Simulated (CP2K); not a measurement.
# C4H8 (SMILES CC1CC1): GFN2-xTB

What is the vertical ionisation energy of C4H8 at GFN2-xTB? 

The calculation is run with CP2K 2026.2.

3 further runs of the same task are left out: 2 that didn't finish, 1 set aside as unsound or not needed.

## Step 1: The structure to begin with

The species is C4H8 (12 atoms), meant as a singlet with charge 0. As SMILES, `CC1CC1`. The shape is that of a PBE0-D4/def2-TZVP optimisation.

Bond lengths: C1–C2 1.501 Å, C2–C3 1.497 Å, C2–C4 1.497 Å, C3–C4 1.501 Å, C1–H5 1.094 Å, C1–H6 1.094 Å, C1–H7 1.094 Å, C2–H8 1.086 Å, C3–H9 1.083 Å, C3–H10 1.084 Å, C4–H11 1.084 Å, C4–H12 1.083 Å. Some angles: C1–C2–C3 120.0°, C1–C2–C4 120.1°, C3–C2–C4 60.2°, C2–C3–C4 59.9°, C2–C4–C3 59.9°, C1–C2–H8 114.8°, C3–C2–H8 115.5°, C4–C2–H8 115.5°, C2–C1–H5 111.4°, C2–C1–H6 111.4°.

## Step 2: The energy at GFN2-xTB

Contents of molecule.inp:

```
&global
  project molecule
  run_type ENERGY
  print_level MEDIUM
&end

&force_eval
  method QS
  &dft
    charge 0
    multiplicity 1
    # Quickstep
    &qs
      method XTB
      eps_default 1.0E-10
      &xtb
        gfn_type TBLITE
        &tblite
          method GFN2
        &end
        check_atomic_charges F
      &end
    &end
    &poisson
      periodic NONE
      poisson_solver ANALYTIC
    &end
    # SCF settings
    &scf
      scf_guess ATOMIC
      eps_scf 1.0E-07
      max_scf 150
      added_mos 8
      &diagonalization
        algorithm STANDARD
      &end
      &mixing
        method DIRECT_P_MIXING
        alpha 0.4
      &end
    &end
    &print
      &moments
        periodic F
        reference COM
        max_moment 1
      &end
      &mo ON
        energies T
        occupation_numbers T
        ndigits 6
        &each
          qs_scf 0
        &end
        add_last NUMERIC
      &end
      &hirshfeld OFF
      &end
    &end
  &end
  &subsys
    &cell
      abc [angstrom] 11.5 12.1 11
      periodic NONE
    &end
    &coord
      C      4.893050     7.238800     4.901500
      C      5.420250     6.068100     5.679600
      C      6.868850     6.007000     6.052500
      C      6.318650     5.070700     5.016800
      H      3.993750     6.972200     4.339100
      H      4.642150     8.075500     5.559500
      H      5.639050     7.593300     4.184700
      H      4.731050     5.661300     6.413400
      H      7.140550     5.599100     7.018200
      H      7.506250     6.815500     5.713500
      H      6.586250     5.250100     3.981800
      H      6.215050     4.024500     5.276200
    &end
  &end
&end
```

Launch:

```console
$ OMP_NUM_THREADS=1 cp2k.psmp molecule.inp > molecule.out
```

Log:

```text
CP2K| version string:                                       CP2K version 2026.2
[...]
 GLOBAL| Method name                                                        CP2K
[...]
 GLOBAL| Run type                                                         ENERGY
[...]
                             - Atoms:                                         12
[...]
                             - Spherical basis functions:                     24
[...]
 Number of electrons:                                                         24
[...]
  *** SCF run converged in    11 steps ***
[...]
  Fermi energy:                                                -0.07823075508082
[...]
 TB_DIPOLE| Moment [Debye]         -0.08987913       0.14889271      -0.08674920
 TB_DIPOLE| Derivative [a.u.]       0.00000000       0.00000000       0.00000000
[...]
 ENERGY| Total FORCE_EVAL ( QS ) energy [hartree]            -12.615406040589896
[...]
```

Wall time 0.99 s (1 thread of Intel Xeon Platinum 8488C (Sapphire Rapids), shared host); peak memory 0.19 GiB.

## Step 3: The doublet cation, same level

Contents of calc.inp:

```
&GLOBAL
  PROJECT_NAME calc
  RUN_TYPE ENERGY
  PRINT_LEVEL MEDIUM
&END

&FORCE_EVAL
  METHOD Quickstep
  &DFT
    CHARGE 1
    MULTIPLICITY 2
    UKS T
    ! Quickstep
    &QS
      METHOD XTB
      EPS_DEFAULT 1.0E-10
      &XTB
        GFN_TYPE TBLITE
        &TBLITE
          METHOD GFN2
        &END
        CHECK_ATOMIC_CHARGES F
      &END
    &END
    &POISSON
      PERIODIC NONE
      POISSON_SOLVER ANALYTIC
    &END
    ! self-consistent field
    &SCF
      SCF_GUESS ATOMIC
      EPS_SCF 1.0E-07
      MAX_SCF 150
      ADDED_MOS 8
      &DIAGONALIZATION
        ALGORITHM STANDARD
      &END
      &MIXING
        METHOD DIRECT_P_MIXING
        ALPHA 0.4
      &END
      &SMEAR ON
        METHOD FERMI_DIRAC
        ELECTRONIC_TEMPERATURE [K] 300
        FIXED_MAGNETIC_MOMENT 1.0
      &END
    &END
    ! extra output
    &PRINT
      &MOMENTS
        PERIODIC F
        REFERENCE COM
        MAX_MOMENT 1
      &END
      &MO ON
        ENERGIES T
        OCCUPATION_NUMBERS T
        NDIGITS 6
        &EACH
          QS_SCF 0
        &END
        ADD_LAST NUMERIC
      &END
      &HIRSHFELD OFF
      &END
    &END
  &END
  ! structure
  &SUBSYS
    ! vacuum box
    &CELL
      ABC 11.5 12.1 11
      PERIODIC NONE
    &END
    &COORD
      C      4.893050     7.238800     4.901500
      C      5.420250     6.068100     5.679600
      C      6.868850     6.007000     6.052500
      C      6.318650     5.070700     5.016800
      H      3.993750     6.972200     4.339100
      H      4.642150     8.075500     5.559500
      H      5.639050     7.593300     4.184700
      H      4.731050     5.661300     6.413400
      H      7.140550     5.599100     7.018200
      H      7.506250     6.815500     5.713500
      H      6.586250     5.250100     3.981800
      H      6.215050     4.024500     5.276200
    &END
  &END
&END
```

Launch:

```console
$ OMP_NUM_THREADS=1 cp2k.psmp -i calc.inp > calc.out 2>&1
```

Log:

```text
CP2K| version string:                                       CP2K version 2026.2
[...]
 GLOBAL| Method name                                                        CP2K
[...]
 GLOBAL| Run type                                                         ENERGY
[...]
                             - Atoms:                                         12
[...]
                             - Spherical basis functions:                     24
[...]
 Number of electrons:                                                         12
[...]
  *** SCF run converged in    16 steps ***
[...]
  Fermi energy:                                                -0.48489283859868
[...]
 TB_DIPOLE| Moment [Debye]         -0.89010824       0.76898199      -0.22222763
 TB_DIPOLE| Derivative [a.u.]       0.00000000       0.00000000       0.00000000
[...]
 ENERGY| Total FORCE_EVAL ( QS ) energy [hartree]            -12.093542262149782
[...]
```

Wall time 1 s (1 thread of Intel Xeon Platinum 8488C (Sapphire Rapids), shared host); peak memory 0.19 GiB.

## Step 4: Results

Level: GFN2-xTB.

```
                                               quantity         value
                             singlet C4H8: total energy  -12.61541 Eh
singlet C4H8: dipole moment (from atomic charges alone)        0.19 D
                              singlet C4H8: HOMO energy     -10.98 eV
                              singlet C4H8: LUMO energy      -1.23 eV
                            singlet C4H8: HOMO–LUMO gap       9.74 eV
                           doublet cation: total energy  -12.09354 Eh
     doublet cation: HOMO energy (highest over α and β)     -17.56 eV
      doublet cation: LUMO energy (lowest over α and β)     -17.38 eV
     vertical ionisation energy (to the doublet cation)     14.201 eV
```

What this shows: Removing an electron at fixed nuclei costs 14.20 eV (1370 kJ/mol). No empirical shift is applied, and without it xTB methods put this difference several eV too high. The dipole (singlet C4H8) comes from point charges on the atoms alone, without atomic dipoles, so it is partial.
